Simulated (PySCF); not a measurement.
# CH5N+ (SMILES C[NH2+]) at 3 levels

Wanted: a comparison of 3 runs (U-wB97X-V/STO-3G, UB2PLYP/STO-3G, USVWN5/STO-3G) of CH5N+. Input form: a Python script.

Program for the calculation: PySCF 2.14.0.

2 further runs of the same task are left out: 2 set aside as unsound or not needed.

## Step 1: The system as given

The species is CH5N+ (7 atoms), meant as a doublet with charge +1. SMILES: `C[NH2+]`. Geometry: relaxed at GFN2-xTB.

Bond lengths: C1–N2 1.371 Å, C1–H3 1.120 Å, C1–H4 1.097 Å, C1–H5 1.101 Å, N2–H6 1.016 Å, N2–H7 1.015 Å. Angles: C1–N2–H6 121.4°, C1–N2–H7 121.3°, N2–C1–H3 112.0°, N2–C1–H4 112.3°, N2–C1–H5 112.0°, H6–N2–H7 117.3°, H3–C1–H4 104.0°, H3–C1–H5 101.6°, H4–C1–H5 114.2°.

## Step 2: A single-point energy at U-wB97X-V/STO-3G (run 1)

job.py reads:

```python
# C[NH2+]
from pyscf import gto, dft

mol = gto.M(
    atom=[
    ('C', (-0.462560, -0.138660, -0.285360)),
    ('N', (0.692050, 0.225590, 0.358220)),
    ('H', (-1.108030, -0.795050, 0.352270)),
    ('H', (-0.268480, -0.745380, -1.178410)),
    ('H', (-1.126230, 0.722360, -0.460410)),
    ('H', (1.556910, -0.290290, 0.225630)),
    ('H', (0.716330, 1.021440, 0.988060)),
],
    spin=1,
    max_memory=1860,
    charge=1,
    basis='sto-3g',
    verbose=3,
)

mf = dft.UKS(mol)
mf.xc = 'wb97x-v'
mf.nlcgrids.level = 1
mf.conv_tol = 1e-10
mf.grids.level = 5
mf.kernel()
if not mf.converged:
    mf = mf.newton().run(mf.mo_coeff, mf.mo_occ)

energy = mf.e_tot
print('E = %.10f Eh' % energy)
```

Command:

```bash
$ OMP_NUM_THREADS=1 python job.py
```

The program printed:

```text
converged SCF energy = -94.3424895620074  <S^2> = 0.75365916  2S+1 = 2.0036558
E = -94.3424895620 Eh
```

It took 25 s on 1 thread of Intel Xeon Platinum 8488C (Sapphire Rapids), shared host; peak memory 0.19 GiB.

## Step 3: A single-point energy at UB2PLYP/STO-3G (run 2)

run.py reads:

```python
# C[NH2+]
from pyscf import gto, dft, mp

mol = gto.Mole()
mol.atom = [
    ('C', (-0.462560, -0.138660, -0.285360)),
    ('N', (0.692050, 0.225590, 0.358220)),
    ('H', (-1.108030, -0.795050, 0.352270)),
    ('H', (-0.268480, -0.745380, -1.178410)),
    ('H', (-1.126230, 0.722360, -0.460410)),
    ('H', (1.556910, -0.290290, 0.225630)),
    ('H', (0.716330, 1.021440, 0.988060)),
]
mol.max_memory = 1860
mol.basis = 'sto-3g'
mol.charge = 1
mol.spin = 1
mol.verbose = 3
mol.build()

calc0 = dft.UKS(mol)
calc0.xc = '0.53*HF + 0.47*B88, 0.73*LYP'
calc0.conv_tol = 1e-10
calc0.grids.level = 5
calc0.kernel()
if not calc0.converged:
    calc0 = calc0.newton().run(calc0.mo_coeff, calc0.mo_occ)

pt = mp.MP2(calc0, frozen=2).run()
e_tot = calc0.e_tot + 0.27 * pt.e_corr
print('PT2 part  %.8f' % (0.27 * pt.e_corr))
print('E = %.10f Eh' % e_tot)
```

Command:

```bash
$ OMP_NUM_THREADS=1 python run.py
```

The program printed:

```text
converged SCF energy = -94.1682301104211  <S^2> = 0.75685462  2S+1 = 2.0068429
E(UMP2) = -94.2862282948273  E_corr = -0.117998184406161
E(SCS-UMP2) = -94.2976200239013  E_corr = -0.129389913480243
PT2 part  -0.03185951
E = -94.2000896202 Eh
```

Wall time 3.6 s (1 thread of Intel Xeon Platinum 8488C (Sapphire Rapids), shared host); peak memory 0.19 GiB.

## Step 4: A single-point energy at USVWN5/STO-3G (run 3)

calc.py reads:

```python
from pyscf import gto, dft

mol = gto.Mole()
mol.atom = '''
C     -0.462560    -0.138660    -0.285360
N      0.692050     0.225590     0.358220
H     -1.108030    -0.795050     0.352270
H     -0.268480    -0.745380    -1.178410
H     -1.126230     0.722360    -0.460410
H      1.556910    -0.290290     0.225630
H      0.716330     1.021440     0.988060
'''
mol.verbose = 3
mol.spin = 1
mol.charge = 1
mol.basis = 'sto-3g'
mol.max_memory = 1860
mol.build()

mf = dft.UKS(mol)
mf.xc = 'svwn'
mf.grids.level = 5
mf.conv_tol = 1e-10
mf.kernel()
if not mf.converged:
    mf = mf.newton().run(mf.mo_coeff, mf.mo_occ)

e_final = mf.e_tot
print('E = %.10f Eh' % e_final)
```

Command:

```bash
$ OMP_NUM_THREADS=1 python calc.py
```

The program printed:

```text
converged SCF energy = -93.5054243902004  <S^2> = 0.75183232  2S+1 = 2.0018315
E = -93.5054243902 Eh
```

Wall time 3.3 s (1 thread of Intel Xeon Platinum 8488C (Sapphire Rapids), shared host); peak memory 0.14 GiB.

## Step 5: All runs side by side

```tsv
run	level	nlc grid	frozen core orbitals	energy (Eh)	HOMO energy (eV)	LUMO energy (eV)	⟨S²⟩	wall time
1	U-wB97X-V/STO-3G	1	–	-94.342490	-18.25	-7.99	0.754	25 s
2	UB2PLYP/STO-3G	–	2	-94.200090	-17.39	-8.07	0.757	3.6 s
3	USVWN5/STO-3G	–	–	-93.505424	-13.62	-11.89	0.752	3.3 s
```

## Step 6: Summary of results

| quantity | value |
| --- | --- |
| run 3: total energy | -93.50542 Eh |
| run 3: HOMO energy (highest over α and β) | -13.62 eV |
| run 3: LUMO energy (lowest over α and β) | -11.89 eV |
| run 3: ⟨S²⟩ | 0.752 |

What this shows: Totals of different functionals can't be ranked against each other. In runs 1, 2, 3 the basis is minimal, so the values are rough. All runs together took 32 s, the longest 25 s.
